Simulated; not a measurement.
System: fcc Ca. Method: HSE06 (PAW).

A relaxed, unreconstructed slab of the (110) face has 8 atoms, two equal faces of 21.922 Å² each and an energy of -14539.5062 eV. A bulk cell of 2 atoms with the same orientation and in-plane k mesh has -3635.2403 eV. Energies are extrapolated to zero smearing.

Run with plane-wave cutoff 500 eV, 6×6×1 k mesh (along the axes of the cell as run), Fermi–Dirac smearing 0.1 eV, scalar-relativistic PAW data made under PBE.

Worked out: γ = (E_slab − N E_bulk per atom)/2A = [-14539.5062 − 8 × (-3635.2403/2)]/(2 × 21.922) = 0.0332 eV/Å². With 16.022 J/m² per eV/Å² this is 0.53 J/m², or 0.73 eV per surface cell and face.

Note: exact exchange on metals is sensitive to the k mesh and can open a false gap; the run warned that its exchange threshold was loose for the stress.
